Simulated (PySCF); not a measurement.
Several orderings of computed values.

Species are written as SMILES; each is one conformer at its optimised geometry, gas phase (atoms past krypton carry core potentials, spin–orbit coupling is left out); the electronic structure was computed with PySCF and density fitting.

The conformers computed, where there is a choice (atom-mapped SMILES and torsion angles):
- `[SiH3:1]/[CH:2]=[CH:3]/[SiH2:4][CH2:5][Cl:6]`: C2–C3–Si4–C5 122°, C3–Si4–C5–Cl6 59°
- `[CH3:1]/[CH:2]=[C:3](\[CH3:4])[CH2:5][O:6][C:7]([CH3:8])=[O:9]`: C2–C3–C5–O6 8°, C3–C5–O6–C7 92°, C5–O6–C7–C8 -176°
- `[NH2:1][SiH2:2][CH:3]=[O:4]`: N1–Si2–C3–O4 -163°, H–N1–Si2–C3 -141°, H–N1–Si2–C3 75°
- `[CH2:1]=[CH:2][C:3]([F:4])([CH2:5][F:6])[CH2:7][F:8]`: C1–C2–C3–F4 -8°, C2–C3–C5–F6 -60°, C2–C3–C7–F8 173°

The conformers of `COCC1CCCCC1` aren't listed.

Task: Rank by lowest triplet excitation (Tamm–Dancoff), highest first (TDA B3LYP/def2-SVPD at PBE0-D3(BJ)/def2-SVP geometries).
A. `C/C=C(\C)COC(C)=O`
B. `COCC1CCCCC1`
C. `N[SiH2]C=O`
D. `[CH3][Sn]([CH3])([CH3])[NH2]`
E. `[SiH3]/C=C/[SiH2]CCl`
F. `[Cl][Zr+]1234([Cl])([Cl])<-[cH]5[cH]->1[cH]->2[n-]->3[cH]->45`

Result: B (6.59 eV), D (4.99 eV), A (4.31 eV), E (4.07 eV), F (3.97 eV), C (2.45 eV).

Task: Give the two extremes of that set in kJ/mol.

Result: `N[SiH2]C=O`: 236 kJ/mol; `COCC1CCCCC1`: 636 kJ/mol.

Task: Rank by electronic spatial extent ⟨r²⟩ about the centre of nuclear charge, lowest first (B3LYP/def2-SVPD at PBE0-D3(BJ)/def2-SVP geometries).
A. `[SiH2](C=O)N`
B. `[O+]#[Si-]`
C. `C/C=C(\C)COC(=O)C`
D. `[SiH3]/C=C/[SiH2]CCl`
E. `C=CC(F)(CF)CF`

Result: B (82 bohr²), A (457 bohr²), E (950 bohr²), C (1544 bohr²), D (1889 bohr²).

Task: Rank by lowest singlet excitation, lowest first (TDDFT B3LYP/def2-SVPD at PBE0-D3(BJ)/def2-SVP geometries).
A. `C/C=C(\C)COC(C)=O`
B. `N[SiH2]C=O`
C. `[SiH3]/C=C/[SiH2]CCl`
D. `[CH3][Sn]([CH3])([CH3])[NH2]`
E. `[Cl][Zr+]1234([Cl])([Cl])<-[cH]5[cH]->1[cH]->2[n-]->3[cH]->45`
F. `C=CC(F)(CF)CF`
G. `COCC1CCCCC1`

Result: B (3.12 eV), E (4.37 eV), D (5.39 eV), C (5.61 eV), A (5.79 eV), G (6.73 eV), F (7.12 eV).

Task: Rank by dipole moment, lowest first (B3LYP/def2-SVPD at PBE0-D3(BJ)/def2-SVP geometries).
A. `N[SiH2]C=O`
B. `[SiH3]/C=C/[SiH2]CCl`
C. `C=CC(F)(CF)CF`
D. `[O+]#[Si-]`

Result: B (1.69 D), C (1.93 D), D (3.24 D), A (3.55 D).

Task: Give the two extremes of that set in atomic units.

Result: `[SiH3]/C=C/[SiH2]CCl`: 0.66 au; `N[SiH2]C=O`: 1.39 au.

Task: Rank by HOMO energy, lowest first (B3LYP/def2-SVPD at PBE0-D3(BJ)/def2-SVP geometries).
A. `N[SiH2]C=O`
B. `[CH3][Sn]([NH2])([CH3])[CH3]`
C. `[Cl][Zr+]1234([Cl])([Cl])<-[cH]5[cH]->1[cH]->2[n-]->3[cH]->45`
D. `[O+]#[Si-]`

Result: D (-8.68 eV), C (-8.11 eV), A (-6.70 eV), B (-6.56 eV).

Task: Rank by static isotropic polarisability, lowest first (B3LYP/def2-SVPD at PBE0-D3(BJ)/def2-SVP geometries).
A. `[O+]#[Si-]`
B. `COCC1CCCCC1`
C. `[NH2][Sn]([CH3])([CH3])[CH3]`
D. `[Cl][Zr+]1234([Cl])([Cl])<-[cH]5[cH]->1[cH]->2[n-]->3[cH]->45`
E. `[SiH3]/C=C/[SiH2]CCl`
F. `N[SiH2]C=O`
G. `C/C=C(\C)COC(C)=O`
H. `C(C(CF)(F)C=C)F`

Result: A (29.4 au), F (52.4 au), H (64.4 au), C (89.0 au), G (94.1 au), B (101.0 au), E (110.4 au), D (127.9 au).

Task: By how much do the two ends of that ranking differ?

Result: By 98.5 au, between `[Cl][Zr+]1234([Cl])([Cl])<-[cH]5[cH]->1[cH]->2[n-]->3[cH]->45` and `[O+]#[Si-]`.

Cost: 8 timed runs behind this (TDDFT B3LYP/def2-SVPD; inputs of 2 to 25 atoms) needed 2.8 s to 17 min of wall time each (median 3.8 min), on one thread of Intel Xeon Platinum 8488C or Intel Xeon at 2.5 GHz (where recorded). Some hosts were shared with other jobs.
